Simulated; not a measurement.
Basis-set limit of MoCH3Cl4OF, singlet

```
atom    x (Å)    y (Å)    z (Å)
   C   0.2027  -1.7567   0.5959
   O  -0.1155  -0.7010  -0.2427
  Mo  -0.1714   1.0782  -0.4808
   F  -0.0795   2.9089  -0.3607
  Cl  -2.2674   1.1579  -1.4090
  Cl   1.9850   1.1020   0.4032
  Cl   0.7016   1.0891  -2.6020
  Cl  -1.1153   1.1745   1.6476
   H  -0.3989  -1.6595   1.5173
   H  -0.0179  -2.7058   0.0857
   H   1.2767  -1.6877   0.8455
```

RHF determinant, valence electrons correlated, core potentials past Kr. Energies in eV.

```tsv
set	X	functions	Hartree–Fock	MP2 correlation	CCSD(T) correlation	time
def2-TZVPP	3	359	-57678.8914	-48.5446	-51.1786	19 s on 1 × NVIDIA H100 80GB HBM3 with 2 threads of AMD EPYC 7R13 Processor (Zen 3), on a shared host
def2-QZVPP	4	622	-57680.7683	-52.4497	-55.0692	4.5 min on 1 × NVIDIA H100 80GB HBM3 with 2 threads of AMD EPYC 7R13 Processor (Zen 3) (shared host)
```

Hartree–Fock is taken to follow E(X) = E∞ + A·exp(−7.88·√X), correlation E(X) = E∞ + B·X^−2.97.

Cautions: no spin-orbit coupling; outer-core shells of the metal frozen; higher spins were not checked.

Question: Work out the CCSD(T) energy at the limit, and how far the shortcut misses it that extrapolates MP2 and adds CCSD(T) minus MP2 from the smaller set.

Answer: Hartree–Fock: E∞ = E4 + 0.1377·(E4 − E3) = -57681.0268. Correlation: E∞ = E4 + 0.7407·(E4 − E3) = -57.9512 for CCSD(T) and -55.3423 for MP2. The limit is -57738.9780 eV, 3.140 eV below def2-QZVPP. The shortcut gives a correlation energy of -55.3423 + (-2.6339) = -57.9762, 25 meV lower than the direct value.

Past Ne part of the Hartree–Fock step between the two sets comes from the cores, which don't follow the formula, so the 259 meV that it adds to the total can overshoot; that part largely cancels in differences.

The exponents were fitted on light atoms, and def2 sets of heavy atoms don't grow evenly, so the limit is rough here.
